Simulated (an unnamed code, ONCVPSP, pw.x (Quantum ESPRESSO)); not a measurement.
## What a changed setting does to a pw.x run (bcc Cm)

Potential: optimised norm-conserving Vanderbilt (ONCV), ONCVPSP 4.0.1, PBE; core [Xe] 4f14 5d10, reference 5f7 6s2 6p6 6d1 7s1 7p1; waves: 6s+7s: rc 1.75 bohr, ncon 4, nbas 7, qcut 5.3 1/bohr, 2 projectors; 6p+7p: rc 3.30 bohr, ncon 3, nbas 7, qcut 5.3 1/bohr, 2 projectors; 6d: rc 3.35 bohr, ncon 4, nbas 8, qcut 3.9 1/bohr, 2 projectors, debl 1.5 Ha; 5f: rc 1.50 bohr, ncon 3, nbas 8, qcut 11 1/bohr, 2 projectors, debl 2.3 Ha; local part: polynomial inside 1.30 bohr (lpopt 4, dvloc0 0 Ha); core correction: none.

The reference run (k-mesh 12³, cutoffs 125/500 Ry, Fermi–Dirac 0.01 Ry, mixing_beta 0.4, conv_thr 1e-9, no spin) gives -11.80 GPa at 29.973 Å³/atom, where all-electron LAPW gives -12.09 GPa. This run, with its own iteration cap, changes smearing to mp.

```
&control
  calculation='scf', prefix='x', pseudo_dir='./', outdir='./tmp', tstress=.true., disk_io='none'
/
&system
  ibrav=0, nat=1, ntyp=1, ecutwfc=125, ecutrho=500, nbnd=17,
  occupations='smearing', smearing='mp', degauss=0.01
/
&electrons
  conv_thr=1e-09, mixing_beta=0.4, electron_maxstep=60
/
ATOMIC_SPECIES
Cm 1.0 Cm.UPF
CELL_PARAMETERS angstrom
  -1.95684641 1.95684641 1.95684641
  1.95684641 -1.95684641 1.95684641
  1.95684641 1.95684641 -1.95684641
ATOMIC_POSITIONS crystal
Cm 0.0000 0.0000 0.0000
K_POINTS automatic
12 12 12 0 0 0
```

```bash
pw.x < Cm.scf.in > Cm.scf.out
```

**Question.** How does the run end?

**Answer.** It converges in 20 iterations; the free energy moves by +473.6 meV/atom and the pressure by -2.96 GPa. This scheme is built to cancel the term in the square of the width that Fermi–Dirac smearing leaves in the F of a metal.

```
Message from routine setup:
     using ibrav=0 with symmetry is DISCOURAGED, use correct ibrav instead
     lattice parameter (alat)  =       6.4050  a.u.
     unit-cell volume          =     202.2678 (a.u.)^3
     number of electrons       =        18.00
     number of Kohn-Sham states=           17
     kinetic-energy cutoff     =     125.0000  Ry
     charge density cutoff     =     500.0000  Ry
     scf convergence threshold =      1.0E-09
     Exchange-correlation= PBE
     number of k points=    72  Methfessel-Paxton smearing, width (Ry)=  0.0100
     iteration #  1     ecut=   125.00 Ry     beta= 0.40
     total energy              =    -192.71033272 Ry
     estimated scf accuracy    <       0.09461955 Ry
     iteration #  2     ecut=   125.00 Ry     beta= 0.40
     total energy              =    -192.70637095 Ry
     estimated scf accuracy    <       0.45835178 Ry
     iteration #  3     ecut=   125.00 Ry     beta= 0.40
     total energy              =    -192.75260604 Ry
     estimated scf accuracy    <       0.00347543 Ry
     [... 14 iterations left out ...]
     iteration # 18     ecut=   125.00 Ry     beta= 0.40
     total energy              =    -192.74616417 Ry
     estimated scf accuracy    <       0.00000004 Ry
     iteration # 19     ecut=   125.00 Ry     beta= 0.40
     total energy              =    -192.74616422 Ry
     estimated scf accuracy    <          1.6E-09 Ry
     iteration # 20     ecut=   125.00 Ry     beta= 0.40
     the Fermi energy is    15.4256 ev
!    total energy              =    -192.74616422 Ry
     estimated scf accuracy    <          8.0E-10 Ry
     smearing contrib. (-TS)   =      -0.00125318 Ry
     The total energy is F=E-TS. E is the sum of the following terms:
     one-electron contribution =     -56.31804640 Ry
     hartree contribution      =      43.67603330 Ry
     xc contribution           =     -20.67316330 Ry
     ewald contribution        =    -159.42973464 Ry
     convergence has been achieved in  20 iterations
          total   stress  (Ry/bohr**3)                   (kbar)     P=     -147.68
     Message from routine punch:
     Nothing written, as per user request (disk_io='none')
```

The run took about 66 s on one core of a shared host (AMD EPYC 9R45 96-Core Processor, 96 threads, 376 GiB, load 28).

The version of Quantum ESPRESSO was 7.5.
